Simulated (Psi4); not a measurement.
# OF (Oxygen monofluoride): CASSCF(5,5)/aug-cc-pVDZ (density fitting, density fitting for correlation, nat orbs yes, sweep point 3)

What is the energy change on altering one bond length of OF (Oxygen monofluoride) at CASSCF(5,5)/aug-cc-pVDZ (density fitting, density fitting for correlation, nat orbs yes, sweep point 3)? The job is set up through a Python script.

The calculation is run with Psi4 1.11.

## 1. The system as given

OF: 2 atoms, total charge 0, spin state doublet. As SMILES, `[O]F`. The shape is that of a PBE0-D4/def2-TZVP optimisation.

Bond lengths: O1–F2 1.330 Å.

## 2. The energy at CASSCF(5,5)/aug-cc-pVDZ (density fitting, density fitting for correlation, nat orbs yes, sweep point 3)

File job.py:

```python
import psi4

psi4.set_memory(1600000000)
psi4.set_num_threads(1)
psi4.set_output_file('psi4.out', False)

geom = psi4.geometry("""
0 2
O      0.000000     0.000000    -0.015950
F      0.000000     0.000000     1.314400
units angstrom
symmetry c1
""")

psi4.set_options({
    'basis': 'aug-cc-pVDZ',
    'reference': 'rohf',
    'puream': True,
    'scf_type': 'df',
    'restricted_docc': [6],
    'active': [5],
    'mcscf_type': 'df',
    'mcscf_maxiter': 80,
    'mcscf_r_convergence': 0.0001,
    'mcscf_e_convergence': 1e-06,
    'nat_orbs': True,
    'maxiter': 100,
})

E, wfn = psi4.energy('casscf', molecule=geom, return_wfn=True)
print(f'casscf energy: {E:.10f} Eh')
```

On the command line:

```sh
$ python job.py
```

psi4.out:

```text
[...]
  Running in c1 symmetry.
[...]
  Nuclear repulsion =   28.639650594384939
[...]
  Multiplicity = 2
[...]
  Nalpha       = 9
  Nbeta        = 8
[...]
    Number of basis functions: 46
[...]
   @DF-ROHF iter   1:  -174.09612909706505   -6.92298e-01   4.35781e-03 DIIS
[...]
   @DF-ROHF iter  12:  -174.14402022089791   -3.01270e-12   5.27552e-09 DIIS
[...]
    Orbital Energies [Eh]
    ---------------------
    Doubly Occupied:
       1A    -26.402815     2A    -20.753384     3A     -1.730899
       4A     -1.263594     5A     -0.783604     6A     -0.745334
       7A     -0.741960     8A     -0.559141
    Singly Occupied:
       9A     -0.285443
[...]
Warning: iopen=0,opentype!=closed. Making iopen=1
[...]
      Warning! Maxstep = 1.62, scaling to 0.50
   @DF-MCSCF  2:   -174.175713908628   -3.1012e-02  6.35e-03  2.90e-08    8    1  TS
[...]
   @DF-MCSCF Final Energy: -174.190830901224928
[...]
    Warning: Norm of correction (root 0) is < 1.0E-13
   @CI  1:     0   -174.190830901225   0.0000E+00   3.2042E-13 c
   ==> Energetics <==
    SCF energy =         -174.144020220897914
    Total MCSCF energy = -174.190830901224928
[...]
 Multipole Moments:
 ------------------------------------------------------------------------------------
     Multipole            Electronic (a.u.)      Nuclear  (a.u.)        Total (a.u.)
 ------------------------------------------------------------------------------------
 L = 1.  Multiply by 2.5417464519 to convert [e a0] to [Debye]
 Dipole X            :         -0.0000000            0.0000000           -0.0000000
 Dipole Y            :         -0.0000000            0.0000000           -0.0000000
 Dipole Z            :          0.4980975           -0.5771080           -0.0790105
 Magnitude           :                                                    0.0790105
[...]
```

Standard output:

```text
casscf energy: -174.1908309012 Eh
```

Wall time 2.6 s (1 thread of Intel Xeon at 2.70GHz, shared host); peak memory 0.18 GiB.

## 3. The distorted shape, same level

File job.py:

```python
import psi4

psi4.set_memory(1600000000)
psi4.set_num_threads(1)
psi4.core.set_output_file('run.log', False)

geom = psi4.geometry("""
0 2
O      0.000000     0.000000    -1.080200
F      0.000000     0.000000     1.314400
symmetry c1
""")

options = {'reference': 'rohf', 'puream': True, 'scf_type': 'df', 'restricted_docc': [6], 'active': [5], 'mcscf_type': 'df', 'mcscf_maxiter': 80, 'mcscf_r_convergence': 0.0001, 'mcscf_e_convergence': 1e-06, 'nat_orbs': True, 'maxiter': 100}
psi4.set_options(options)

e = psi4.energy('casscf/aug-cc-pVDZ')
print(f'total energy {e:.8f} hartree = {e * 27.211386:.5f} eV')
```

On the command line:

```sh
$ python job.py
```

run.log:

```text
[...]
  Running in c1 symmetry.
[...]
  Nuclear repulsion =   15.911116331846655
[...]
  Multiplicity = 2
[...]
  Nalpha       = 9
  Nbeta        = 8
[...]
    Number of basis functions: 46
[...]
   @DF-ROHF iter   1:  -173.70441441002615   -1.00257e+00   1.05747e-02 DIIS
[...]
   @DF-ROHF iter  14:  -174.04283772441281   -2.47269e-12   6.91916e-09 DIIS
[...]
    Orbital Energies [Eh]
    ---------------------
    Doubly Occupied:
       1A    -26.415630     2A    -20.723362     3A     -1.597230
       4A     -1.271763     5A     -0.722806     6A     -0.722806
       7A     -0.589078     8A     -0.589078
    Singly Occupied:
       9A     -0.382838
[...]
Warning: iopen=0,opentype!=closed. Making iopen=1
[...]
   @DF-MCSCF Final Energy: -174.168498111511070
[...]
    Warning: Norm of correction (root 0) is < 1.0E-13
   @CI  1:     0   -174.168498111511   -1.7764E-15   8.8915E-14 c
   ==> Energetics <==
    SCF energy =         -174.042837724412806
    Total MCSCF energy = -174.168498111511070
[...]
 Multipole Moments:
 ------------------------------------------------------------------------------------
     Multipole            Electronic (a.u.)      Nuclear  (a.u.)        Total (a.u.)
 ------------------------------------------------------------------------------------
 L = 1.  Multiply by 2.5417464519 to convert [e a0] to [Debye]
 Dipole X            :         -0.0000000            0.0000000           -0.0000000
 Dipole Y            :         -0.0000000            0.0000000           -0.0000000
 Dipole Z            :          1.0177788           -1.0387814           -0.0210026
 Magnitude           :                                                    0.0210026
[...]
```

Standard output:

```text
total energy -174.16849811 hartree = -4739.36623 eV
```

Wall time 2.6 s (1 thread of Intel Xeon at 2.70GHz, shared host); peak memory 0.18 GiB.

## 4. Outcome

Level: CASSCF(5,5)/aug-cc-pVDZ (density fitting, density fitting for correlation, nat orbs yes, sweep point 3).

```
                                                         quantity          value
                                        first shape: total energy  -174.19083 Eh
                  first shape: dipole moment (correlated density)         0.20 D
                                    distorted shape: total energy  -174.16850 Eh
              distorted shape: dipole moment (correlated density)         0.05 D
energy change with the O1–F2 bond stretched from 1.330 to 2.395 Å       0.608 eV
```

What this shows: With the O1–F2 bond stretched from 1.330 to 2.395 Å the energy rises by 0.61 eV (58.6 kJ/mol). The first shape isn't relaxed at this level, so the change isn't measured from a minimum.
